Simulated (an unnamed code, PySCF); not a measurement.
## Data sheet of C3H4 (SMILES C#CC)

```
quantity                             value                                                                             level  conditions
--------------------------  --------------  --------------------------------------------------------------------------------  ----------
dipole moment                       0.78 D                                                              HF/def2-TZVPD, PySCF         [1]
dipole moment                       0.86 D                                                             PBE/def2-TZVPD, PySCF         [2]
dipole moment                       0.86 D                                                             PBE/def2-TZVPD, PySCF         [1]
dipole moment                       0.84 D                                                            PBE0/def2-TZVPD, PySCF         [2]
highest occupied level           -10.50 eV                                                              HF/def2-TZVPD, PySCF         [1]
highest occupied level            -6.52 eV                                                             PBE/def2-TZVPD, PySCF         [1]
highest occupied level            -6.51 eV                                                             PBE/def2-TZVPD, PySCF         [2]
highest occupied level            -7.74 eV                                                            PBE0/def2-TZVPD, PySCF         [2]
mean static polarisability      35.2 bohr³                                                              HF/def2-TZVPD, PySCF         [1]
mean static polarisability      37.4 bohr³                                                             PBE/def2-TZVPD, PySCF         [1]
mean static polarisability      37.4 bohr³                                                             PBE/def2-TZVPD, PySCF         [2]
mean static polarisability      36.3 bohr³                                                            PBE0/def2-TZVPD, PySCF         [2]
orbital gap                       12.38 eV                                                              HF/def2-TZVPD, PySCF         [1]
orbital gap                        6.34 eV                                                             PBE/def2-TZVPD, PySCF         [1]
orbital gap                        6.33 eV                                                             PBE/def2-TZVPD, PySCF         [2]
orbital gap                        8.13 eV                                                            PBE0/def2-TZVPD, PySCF         [2]
atomisation energy          705.3 kcal/mol  CCSD(T)/CBS(cc-pVQZ,cc-pV5Z) + [CCSDT(Q) - CCSD(T)]/cc-pVDZ + core + X2C, unnamed        [3]
```

[1] gas phase, geometry ωB97X-D3(BJ)/def2-TZVP. [2] gas phase, geometry B3LYP-D3(BJ)/def2-TZVP. [3] electronic, to ground-state atoms. No spin-orbit coupling.

Read each number with its level of theory.

The unnamed code is a program for electronic structure.
